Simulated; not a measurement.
Harmonic frequencies (cm⁻¹) at PBE0-D4/def2-TZVP from the program: 206, 350, 376, 439, 466, 684, 754, 886, 909, 914, 1004, 1067, 1134, 1135, 1367, 1414, 1474, 1488, 1712, 3058, 3128, 3151, 3256, 3298.

**Question.** Which molecule is it?
A. `C=C1CC1F`
B. `CC1=C(F)C1`
C. `CC1(F)C=C1`
D. `C=C=CCF`

**Answer.** C.

Wall times of runs on species here: PBE0-D4/def2-TZVP vibrational analysis (4 runs), 1.7 to 4.7 min each. They ran on 2 to 4 threads of Arm Neoverse V1 or Intel Xeon Platinum 8259CL (where recorded). Some shared hosts; development build.
